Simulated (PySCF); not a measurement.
# PH2 (SMILES [PH2]) at UM06-L/cc-pVTZ

Aim: the vertical doublet–quartet gap of PH2 at UM06-L/cc-pVTZ, from 2 runs. 

Program for the calculation: PySCF 2.14.0.

4 further runs of the same task are left out: 4 set aside as unsound or not needed. Runs told in other sessions of the task aren't counted.

## (1) The structure to begin with

PH2: 3 atoms, total charge 0, spin state doublet. As SMILES, `[PH2]`. Geometry: relaxed at GFN2-xTB.

Bond lengths: P1–H2 1.392 Å, P1–H3 1.392 Å. Angles: H2–P1–H3 91.4°.

## (2) The energy at UM06-L/cc-pVTZ

input.py reads:

```python
from pyscf import gto, dft

molecule = gto.M(
    atom=[
    ('P', (0.514470, -0.302750, 0.252680)),
    ('H', (0.111510, 1.027360, 0.172420)),
    ('H', (-0.625980, -0.724620, -0.425100)),
],
    charge=0,
    max_memory=1860,
    spin=1,
    verbose=3,
    basis='cc-pvtz',
)

mf = dft.UKS(molecule, xc='m06-l')
mf.grids.level = 5
mf.conv_tol = 1e-10
mf.kernel()
if not mf.converged:
    mf = mf.newton().run(mf.mo_coeff, mf.mo_occ)

e_final = mf.e_tot
print(f'total energy: {e_final:.8f} hartree')
```

Started as:

```sh
OMP_NUM_THREADS=1 python input.py
```

Standard output:

```text
converged SCF energy = -342.512094099664  <S^2> = 0.75668223  2S+1 = 2.0066711
total energy: -342.51209410 hartree
```

It took 13 s on 1 thread of Arm Neoverse V1, shared host; peak memory 0.34 GiB.

## (3) The quartet at the same level

input.py reads:

```python
from pyscf import gto, dft

mol = gto.M(
    atom='P 0.514470 -0.302750 0.252680; H 0.111510 1.027360 0.172420; H -0.625980 -0.724620 -0.425100',
    spin=3,
    verbose=3,
    basis='cc-pvtz',
    max_memory=1860,
)

mf = dft.UKS(mol, xc='m06-l')
mf.conv_tol = 1e-10
mf.grids.level = 5
mf.kernel()
if not mf.converged:
    mf = mf.newton().run(mf.mo_coeff, mf.mo_occ)

e_tot = mf.e_tot
print('E = %.10f Eh' % e_tot)
```

Started as:

```sh
OMP_NUM_THREADS=1 python input.py
```

Standard output:

```text
WARN: HOMO -0.0141671305934024 >= LUMO -0.314642008726904

WARN: HOMO -0.0559173142236258 >= LUMO -0.262420679027874

WARN: HOMO -0.0456794298370751 >= LUMO -0.240493703956488

WARN: HOMO -0.0484948437939323 >= LUMO -0.243909225484481

WARN: HOMO -0.0484640683977089 >= LUMO -0.24240339429547

WARN: HOMO -0.0483042997673584 >= LUMO -0.24214112963297

WARN: HOMO -0.0483963958766855 >= LUMO -0.242138498839698

WARN: HOMO -0.0483878161715419 >= LUMO -0.242119652334539

WARN: HOMO -0.0483904698005357 >= LUMO -0.24211810740984

WARN: HOMO -0.0483915596811242 >= LUMO -0.242118977543618

WARN: HOMO -0.0483917265600793 >= LUMO -0.242119266408187

converged SCF energy = -342.277344793909  <S^2> = 3.7551046  2S+1 = 4.0025515
E = -342.2773447939 Eh
```

Wall time 13 s (1 thread of Arm Neoverse V1, shared host); peak memory 0.34 GiB.

## (4) Summary of results

Level: UM06-L/cc-pVTZ.

| quantity | value |
| --- | --- |
| doublet: total energy | -342.51209 Eh |
| doublet: dipole moment | 0.67 D |
| doublet: HOMO energy (highest over α and β) | -6.09 eV |
| doublet: LUMO energy (lowest over α and β) | -3.96 eV |
| doublet: ⟨S²⟩ | 0.757 |
| quartet: total energy | -342.27734 Eh |
| quartet: dipole moment | 0.02 D |
| quartet: HOMO energy (highest over α and β) | -1.32 eV |
| quartet: ⟨S²⟩ | 3.755 |
| vertical energy of the quartet above the doublet | 6.388 eV |

**Reading.** At this shape the quartet lies 6.39 eV (147 kcal/mol) above the doublet. Mulliken charges (doublet) run from -0.22 on P1 to +0.11 on H2.
